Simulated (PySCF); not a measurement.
Rock-salt CaO, treated with evGW@PBE in PySCF (GTH pseudopotentials, Gaussian basis).

The same calculation (at the measured cell, 13.919 Å³/atom) with different numerical settings; throughout: k mesh 2×2×2:

```tsv
run	basis	gap over the k-points evaluated (eV)
1	DZ	7.675
2	TZ	7.147
3	QZ	6.935
```

In the column gap over the k-points evaluated (eV) the first row differs from the last by +0.740 and the next to last by +0.212.

The last row is no converged limit: other settings stay fixed.
